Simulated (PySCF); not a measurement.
PySCF input (MN15/def2-TZVPD):

```python
from pyscf import gto, scf, dft

mol = gto.M(
    atom='''
    C     0.02626120    0.80023624   -0.00162620
    N    -0.02330573   -0.71017665    0.00144319
    H    -0.99358514    1.17371220   -0.00278660
    H    -0.51214923   -1.06595556    0.82736530
    H    -0.51150715   -1.06933122   -0.82339698
    H     0.55255591    1.12478962    0.89126304
    H     0.55325085    1.12113599   -0.89542565
    H     0.91700769   -1.11453191    0.00263580
    ''',
    basis='def2-tzvpd',
    charge=1,
    spin=0,
    verbose=4,
)

mf = dft.RKS(mol, xc='mn15').density_fit(auxbasis='def2-universal-jkfit')
mf.grids.level = 4
mf.conv_tol = 1e-9
mf.max_cycle = 100
mf.max_memory = 1500
mf.kernel()
if not mf.converged:
    mf = mf.newton()
    mf.kernel(mf.make_rdm1())
mf.analyze()
```

Part of the output, from the last SCF cycle to orbital 107 of 128:

```
Extra cycle  E= -96.1233265005121  delta_E= -6.25e-13  |g|= 8.23e-07  |ddm|= 8.1e-06
converged SCF energy = -96.1233265005121
**** SCF Summaries ****
Total Energy =                         -96.123326500512064
Nuclear Repulsion Energy =              47.774322397370703
One-electron Energy =                 -218.000391228622249
Two-electron Energy =                   74.102742330739488
Two-electron Coulomb Energy =           88.281502326306338
DFT Exchange-Correlation Energy =      -14.178759995566850
HOMO-LUMO gap [eV] =                    13.709787259516375
**** MO energy ****
MO #1   energy= -14.4407945745648  occ= 2
MO #2   energy= -10.3054220376658  occ= 2
MO #3   energy= -1.2659419218959   occ= 2
MO #4   energy= -0.978878431642585 occ= 2
MO #5   energy= -0.849653647966158 occ= 2
MO #6   energy= -0.849653494929215 occ= 2
MO #7   energy= -0.748190106004042 occ= 2
MO #8   energy= -0.666590395520407 occ= 2
MO #9   energy= -0.666590319868777 occ= 2
MO #10  energy= -0.162764926724897 occ= 0
MO #11  energy= -0.0960507308320796 occ= 0
MO #12  energy= -0.0916482318959399 occ= 0
MO #13  energy= -0.0916481095668882 occ= 0
MO #14  energy= -0.0513701446233837 occ= 0
MO #15  energy= -0.051370073740665 occ= 0
MO #16  energy= -0.040077686648543 occ= 0
MO #17  energy= -0.0137293574882512 occ= 0
MO #18  energy= 0.0100815492334762 occ= 0
MO #19  energy= 0.0100816002761467 occ= 0
MO #20  energy= 0.0144727615952999 occ= 0
MO #21  energy= 0.0144729049097438 occ= 0
MO #22  energy= 0.0701944588612987 occ= 0
MO #23  energy= 0.0899576200065006 occ= 0
MO #24  energy= 0.0899577343288133 occ= 0
MO #25  energy= 0.0900131594670405 occ= 0
MO #26  energy= 0.130731003017063  occ= 0
MO #27  energy= 0.130731104412777  occ= 0
MO #28  energy= 0.152200253056638  occ= 0
MO #29  energy= 0.152994565308751  occ= 0
MO #30  energy= 0.15299466139697   occ= 0
MO #31  energy= 0.153519727909531  occ= 0
MO #32  energy= 0.195951417577453  occ= 0
MO #33  energy= 0.209947027355701  occ= 0
MO #34  energy= 0.231452246657719  occ= 0
MO #35  energy= 0.231452321196199  occ= 0
MO #36  energy= 0.249393926046032  occ= 0
MO #37  energy= 0.250649275308687  occ= 0
MO #38  energy= 0.250649575108349  occ= 0
MO #39  energy= 0.252633872558589  occ= 0
MO #40  energy= 0.271365718600722  occ= 0
MO #41  energy= 0.271365765121755  occ= 0
MO #42  energy= 0.306685683684033  occ= 0
MO #43  energy= 0.321246568443786  occ= 0
MO #44  energy= 0.321246988629263  occ= 0
MO #45  energy= 0.339032069467812  occ= 0
MO #46  energy= 0.339032179876525  occ= 0
MO #47  energy= 0.420245203951238  occ= 0
MO #48  energy= 0.445595020723343  occ= 0
MO #49  energy= 0.474760878642654  occ= 0
MO #50  energy= 0.474760982074766  occ= 0
MO #51  energy= 0.510351073138601  occ= 0
MO #52  energy= 0.561088422135941  occ= 0
MO #53  energy= 0.561088437295235  occ= 0
MO #54  energy= 0.585085338885359  occ= 0
MO #55  energy= 0.594393738652552  occ= 0
MO #56  energy= 0.594394011204529  occ= 0
MO #57  energy= 0.627854966474381  occ= 0
MO #58  energy= 0.704822070364343  occ= 0
MO #59  energy= 0.704822725928931  occ= 0
MO #60  energy= 0.738066298291322  occ= 0
MO #61  energy= 0.785706812648813  occ= 0
MO #62  energy= 0.785706829132436  occ= 0
MO #63  energy= 0.968634210210202  occ= 0
MO #64  energy= 0.98332546964787   occ= 0
MO #65  energy= 0.983325935400031  occ= 0
MO #66  energy= 1.14637090047824   occ= 0
MO #67  energy= 1.14637108638562   occ= 0
MO #68  energy= 1.2182048383848    occ= 0
MO #69  energy= 1.21820486808033   occ= 0
MO #70  energy= 1.39535279686862   occ= 0
MO #71  energy= 1.4084787594281    occ= 0
MO #72  energy= 1.41418134024616   occ= 0
MO #73  energy= 1.5505101286582    occ= 0
MO #74  energy= 1.57077205709648   occ= 0
MO #75  energy= 1.57077211981037   occ= 0
MO #76  energy= 1.57973626130124   occ= 0
MO #77  energy= 1.64999693437104   occ= 0
MO #78  energy= 1.64999752249377   occ= 0
MO #79  energy= 1.79228369946156   occ= 0
MO #80  energy= 1.79228413121169   occ= 0
MO #81  energy= 1.88495548836412   occ= 0
MO #82  energy= 1.92286198385509   occ= 0
MO #83  energy= 1.96882679305039   occ= 0
MO #84  energy= 1.96882770006045   occ= 0
MO #85  energy= 2.06889864371685   occ= 0
MO #86  energy= 2.15180669767752   occ= 0
MO #87  energy= 2.19663406464692   occ= 0
MO #88  energy= 2.1966346914911    occ= 0
MO #89  energy= 2.29379065996054   occ= 0
MO #90  energy= 2.29379117487182   occ= 0
MO #91  energy= 2.40302619396234   occ= 0
MO #92  energy= 2.40302630194067   occ= 0
MO #93  energy= 2.50111909201184   occ= 0
MO #94  energy= 2.50818980140307   occ= 0
MO #95  energy= 2.50819038285658   occ= 0
MO #96  energy= 2.54456632045938   occ= 0
MO #97  energy= 2.59520805735149   occ= 0
MO #98  energy= 2.59521096258878   occ= 0
MO #99  energy= 2.76773688508383   occ= 0
MO #100 energy= 2.80633036405331   occ= 0
MO #101 energy= 2.80633087573572   occ= 0
MO #102 energy= 2.88132626431151   occ= 0
MO #103 energy= 2.88132636930235   occ= 0
MO #104 energy= 3.02996867932161   occ= 0
MO #105 energy= 3.06581428592535   occ= 0
MO #106 energy= 3.21812604498824   occ= 0
MO #107 energy= 3.30048684324366   occ= 0
```
